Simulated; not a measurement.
Input (B2PLYP/def2-TZVPD):

Input:
```yaml
crystal:
  periodic: [false, false, false]
  atoms:
    - {symbol: Ba, position_ang: [0.00000000, 0.00000000, 0.00000000]}
basis:
  gaussian:
    orbitals: def2-TZVPD
hamiltonian:
  xc: {name: B2PLYP}
magnetization: {spin_polarized: true, initial_magnetization: 2}
correlation: {electrons: outside_noble_gas}
scf: {lower_state_search: full}
```

End of the output:

```
integrals: 0.01 GiB planned
247 factors; integrals over basis functions are off by at most 2.7e-4 eV
mean field: 0.11 GiB planned
mean field evaluation 1: about -687.2178 eV, gradient 1.1e0 eV
mean field evaluation 2: about -687.2248 eV, gradient 1.1e0 eV
mean field evaluation 4: about -687.2853 eV, gradient 1.5e-1 eV
mean field evaluation 8: about -687.2872 eV, gradient 3.4e-2 eV
mean field evaluation 16: about -687.2873 eV, gradient 4.2e-5 eV
mean field evaluation 32: about -687.7216 eV, gradient 4.9e-3 eV
mean field evaluation 64: about -687.6368 eV, gradient 3.6e0 eV
mean field evaluation 96: about -687.7544 eV, gradient 4.4e-2 eV
mean field evaluation 128: about -687.7203 eV, gradient 4.8e-1 eV
mean field evaluation 160: about -687.7190 eV, gradient 5.3e-1 eV
mean field evaluation 192: about -687.2845 eV, gradient 2.1e-1 eV
mean field evaluation 224: about -687.7168 eV, gradient 1.1e-2 eV
mean field evaluation 256: about -687.2731 eV, gradient 2.6e-1 eV
mean field evaluation 288: about -687.7216 eV, gradient 6.6e-5 eV
mean field evaluation 320: about -687.7215 eV, gradient 1.2e-1 eV
mean field -687.72159373 eV, -25.2733024150 hartree, gradient 1.5e-6 eV, S^2 2.001684; 19 other end points of the search recorded, 0 dependent functions left out
4 core orbitals not correlated
reference -687.72168331 eV, -25.2733057070 hartree; 2, 0 occupied and 34, 36 virtual orbitals, 247 factors
second order -0.05467881 eV of doubles, -0.00000000 eV of singles
Total energy: -687.73644658 eV, -25.2738482475 hartree
```
